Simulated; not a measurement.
Job for the program: R-wB97X-V/def2-TZVPP on C4H6 (SMILES C=CC=C), a point of a torsion scan.

Input:
```yaml
crystal:
  periodic: [false, false, false]
  atoms:
    - {symbol: C, position_ang: [1.34023943, 1.10180271, 0.70819965]}
    - {symbol: C, position_ang: [0.51295634, 0.08340330, 0.50472100]}
    - {symbol: C, position_ang: [-0.48139506, -0.00353876, -0.55399733]}
    - {symbol: C, position_ang: [-0.48109177, 0.70549481, -1.67659029]}
    - {symbol: H, position_ang: [1.33038660, 1.97964303, 0.08482382]}
    - {symbol: H, position_ang: [2.05246534, 1.09922508, 1.51542948]}
    - {symbol: H, position_ang: [0.54030397, -0.76354550, 1.17938646]}
    - {symbol: H, position_ang: [-1.26434784, -0.73372909, -0.38953180]}
    - {symbol: H, position_ang: [-1.25084574, 0.58793528, -2.41993385]}
    - {symbol: H, position_ang: [0.29194371, 1.42067180, -1.90077657]}
basis:
  gaussian:
    orbitals: def2-TZVPP
hamiltonian:
  xc: {name: wB97X-V}
scf: {lower_state_search: off}
```

The head of its log:

```
WARN dft: RAYON_NUM_THREADS=2 ignored (pool sized by the plan → 2); use --threads N
Functional definition: wB97X-V
these checks for a lower state are left out or cut short: stability, starts, cluster_reference, orbital_swaps, neighbouring_geometries, increment
integrals: 0.13 GiB planned
1074 factors; their error is unknown
integrals: 0.16 GiB planned
282 factors; integrals over basis functions are off by at most 8.7e-6 eV
mean field: 1.23 GiB planned
mean field evaluation 1: about -4241.0708 eV, gradient 4.0e1 eV
mean field evaluation 2: about -4243.3745 eV, gradient 2.5e1 eV
```

Task: Predict the final total energy.

Result: -155.9923 hartree.
